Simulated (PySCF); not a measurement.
From one molecule to another.

First species: 1-pentyne, C₅H₈.
Bonds: C1–C2 (triple), C2–C3, C3–C4, C4–C5. Hydrogens: H6 on C1; H7, H8 on C3; H9, H10 on C4; H11, H12, H13 on C5.

Second species: methylhydrazine, CH6N2.
SMILES with atom numbers: `[CH3:1][NH:2][NH2:3]` (hydrogens: H4, H5, H6 on C1; H7 on N2; H8, H9 on N3)

Levels: B3LYP/def2-SVPD for dipole moment, HOMO energy, LUMO energy, HOMO–LUMO gap, static isotropic polarisability and electronic spatial extent ⟨r²⟩ about the centre of nuclear charge; TDDFT B3LYP/def2-SVPD for lowest singlet excitation; TDA B3LYP/def2-SVPD for lowest triplet excitation (Tamm–Dancoff); GFN2-xTB for rotational constant A and rotational constant C. Geometries: GFN2-xTB. Each structure is a single optimised conformer of the isolated species, non-relativistic unless stated. Electronic properties by PySCF.

Dipoles, sizes and rotational constants follow the conformer. The torsions of the flexible species, by atom-mapped SMILES:
- `[CH:1]#[C:2][CH2:3][CH2:4][CH3:5]`: C2–C3–C4–C5 180°
- `[CH3:1][NH:2][NH2:3]`: H–N3–N2–C1 76°, H–N3–N2–C1 -163°

```csv
property,column X,column Y
dipole moment,1.90 D,0.87 D
HOMO energy,-6.28 eV,-7.45 eV
LUMO energy,0.44 eV,0.40 eV
HOMO–LUMO gap,6.72 eV,7.85 eV
lowest singlet excitation,5.59 eV,6.70 eV
lowest triplet excitation (Tamm–Dancoff),5.33 eV,5.56 eV
static isotropic polarisability,34.6 au,60.1 au
electronic spatial extent ⟨r²⟩ about the centre of nuclear charge,189 bohr²,584 bohr²
rotational constant A,38.801 GHz,23.390 GHz
rotational constant C,8.587 GHz,2.156 GHz
```

(1) Which column belongs to which species?

(2) How does each property change from the first species to the second?

Answers

(1) Column X is the second species and column Y the first. The first has 13 atoms and 38 electrons, the second 9 and 26.

(2) dipole moment +1.03 D; HOMO energy +1.17 eV; LUMO energy +0.04 eV; HOMO–LUMO gap -1.13 eV; lowest singlet excitation -1.11 eV; lowest triplet excitation (Tamm–Dancoff) -0.23 eV; static isotropic polarisability -25.5 au; electronic spatial extent ⟨r²⟩ about the centre of nuclear charge -395 bohr²; rotational constant A +15.411 GHz; rotational constant C +6.431 GHz.

On the first: The vertical singlet–triplet gap S1 − T1 is 1.14 eV (TDDFT singlet less Tamm–Dancoff triplet). S1 lies 1.15 eV below the HOMO–LUMO gap.

On the second: S1 lies 1.13 eV below the HOMO–LUMO gap; its leading configuration is HOMO→LUMO, weight 0.98. In wavenumbers S1 is 45100 cm⁻¹ (1 eV = 8065.54 cm⁻¹).

Run times: of two timed runs behind this (TDDFT B3LYP/def2-SVPD; inputs of 9 to 13 atoms), the shorter took 9.9 s of wall time and the longer 12 s, on one thread of Arm Neoverse N1 (where recorded). Some hosts were shared with other jobs, which can slow a run.
